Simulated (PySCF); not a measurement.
vinyl formate, C₃H₄O₂, SMILES C=COC=O, point group Cs.

Level: PBE0/pcSseg-1 in PySCF (density fitting, grid level 2); geometry and Hessian at that level, cubic constants and property derivatives from steps of ±0.6 along each species' dimensionless normal coordinates, second-order vibrational perturbation theory. The parent has the commonest isotopes.

Equilibrium geometry (Å):

```
atom        x        y        z
  C1  -1.7042   0.0757   0.1915
  C2  -0.4768  -0.2908  -0.1354
  O3   0.5345   0.6464  -0.1617
  C4   1.7724   0.2324  -0.4992
  O5   2.0867  -0.8839  -0.7827
  H6  -2.4969  -0.6650   0.2108
  H7  -1.9411   1.1062   0.4429
  H8  -0.1672  -1.2986  -0.3973
  H9   2.4469   1.1017  -0.4691
```

**Question.** Give the equilibrium and ground-state rotational constants (MHz) of parent; ²H at 7; ¹³C at 2.

**Answer.** 
```
 species     Ae      Be      Ce     A0      B0      C0  Δ0 (u Å²)  harmonic ZPE (cm⁻¹)
  parent  20854  3189.1  2766.1  20734  3165.8  2748.5     -0.137                14684
 ²H at 7  20280  3054.2  2654.4  20155    3033  2638.5     -0.158                14008
¹³C at 2  20740  3171.8  2751.1  20621  3148.6  2733.6     -0.139                14637
```

Δ0 = Ic − Ia − Ib from the ground-state constants.

**Question.** How is the parent's vibrational correction B0 − Be made up?

**Answer.** 
```csv
axis,harmonic,Coriolis,cubic,total (MHz)
a,54.5,-135,-39.5,-120
b,3.42,-3.57,-23.1,-23.3
c,1.4,-0.879,-18.1,-17.6
```

**Question.** And its quartic centrifugal distortion constants from the harmonic force field?

**Answer.** Asymmetric top, A reduction, Ir representation: ΔJ = 0.685 kHz, ΔJK = -7.83 kHz, ΔK = 101 kHz, δJ = 0.138 kHz, δK = 2.68 kHz.

A mode lies under 250 cm⁻¹, where this perturbation treatment is rough. Internal rotors are held in one well.

Timing: the PySCF run behind this (9 atoms in its input) took 23 min (wall time) on one thread of Intel Xeon Platinum 8488C, with a peak memory of 0.56 GiB. The host was shared, so the time is rough.
